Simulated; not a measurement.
A nudged elastic band was laid between two geometries of BClFH (4 atoms, charge 0, multiplicity 1).

The calculation used RKS PBE0-D4/def2-SVP.

* movable images: 7
* climbing image: yes
* spring: 5.0 eV/Å²
* optimiser: quadratic models (default)
* start path: through a guess of the saddle point
* force threshold: 0.05 eV/Å
* iteration limit: 60
* end points: relaxed

Image 0:

```xyz
4
Properties=species:S:1:pos:R:3
B 0.360 0.000 0.078
Cl 0.712 0.000 1.787
H 1.245 0.000 -0.736
F -0.893 0.000 -0.307
```

Image 8:

```xyz
4
Properties=species:S:1:pos:R:3
B -0.469 0.000 -0.536
Cl 2.150 0.000 1.784
H 1.195 0.000 0.895
F -1.451 0.000 -1.321
```

(1) What changes between the two ends?

(2) Give the energies along the band, and the barrier.

(3) What is the geometry of the highest image?

## Answers

(1) Bonds broken: B1–Cl2, B1–H3. Bonds formed: Cl2–H3. BClFH becomes BF + ClH.

(2) The run converged. The highest image is number 3 of 0 to 8, 3.75 eV above the first end and 0.36 eV above the last; the last end lies 3.38 eV above the first. Neighbouring images differ by up to 2.1 eV, so the band resolves the path poorly. A vibrational analysis at the climbing image gives one clearly imaginary mode, 824i cm⁻¹: a first-order saddle point. The orbitals stay closed-shell, which can raise the energy where a bond breaks towards radicals; this wasn't checked here.

```csv
image,path coordinate (Å),energy (eV),B1–Cl2 (Å),B1–H3 (Å),Cl2–H3 (Å)
0,0.00,0.00,1.74,1.20,2.58
1,0.42,0.73,1.82,1.17,2.18
2,0.84,2.82,2.14,1.18,1.88
3,1.26,3.75,2.47,1.33,1.59
4,1.65,3.52,2.80,1.71,1.36
5,2.04,3.43,3.12,2.02,1.31
6,2.43,3.41,3.31,2.12,1.31
7,2.82,3.39,3.43,2.17,1.31
8,3.21,3.38,3.50,2.19,1.30
```

(3) 
```xyz
4
Properties=species:S:1:pos:R:3
B 0.098 0.000 -0.535
Cl 1.203 0.000 1.678
H 1.278 0.000 0.085
F -1.155 0.000 -0.407
```

The run took 82 s on 1 thread of Arm Neoverse V2 (shared host), peak memory 0.096 GiB.
